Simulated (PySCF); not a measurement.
Isomers of C3H4ClF, mass 93.999 u with the commonest isotopes. Method: PBE0-D3(BJ)/def2-SVP geometry optimisation, gas phase in PySCF. One conformer each, none proved a minimum here; rigid rotors.

Question: Order these by rotational constant A, smallest first.
A. `F[C@@H]1C[C@@H]1Cl`
B. `F[C@@H]1C[C@H]1Cl`
C. `C/C(F)=C/Cl`

Answer: A (7014 MHz), C (9997 MHz), B (10653 MHz).

Question: Order these by rotational constant C, largest first.
A. `F[C@@H]1C[C@H]1Cl`
B. `C/C(F)=C/Cl`
C. `F[C@@H]1C[C@@H]1Cl`

Answer: C (2462 MHz), A (1996 MHz), B (1880 MHz).

Question: Order these by radius of gyration √(Σ m r²/M), largest first.
A. `F[C@@H]1C[C@@H]1Cl`
B. `C/C(F)=C/Cl`
C. `F[C@@H]1C[C@H]1Cl`

Answer: B (1.696 Å), C (1.676 Å), A (1.529 Å).

| SMILES | point group | Ia (u·Å²) | Ib (u·Å²) | Ic (u·Å²) | κ | μa (D) | μb (D) | μc (D) |
| --- | --- | --- | --- | --- | --- | --- | --- | --- |
| F[C@@H]1C[C@@H]1Cl | C1 | 72.05 | 161.96 | 205.29 | -0.71 | 1.14 | 2.17 | 0.83 |
| F[C@@H]1C[C@H]1Cl | C1 | 47.44 | 227.70 | 253.20 | -0.95 | 0.29 | 1.08 | 0.12 |
| C/C(F)=C/Cl | Cs | 50.55 | 221.42 | 268.80 | -0.90 | 1.94 | 1.74 | 0.00 |

Time and hardware: 3 timed runs behind this (PBE0-D3(BJ)/def2-SVP geometry optimisation; inputs of 9 atoms) took 22 to 28 s of wall time each, on one thread of Arm Neoverse V1 (where recorded). Some hosts were shared, so the times are rough.
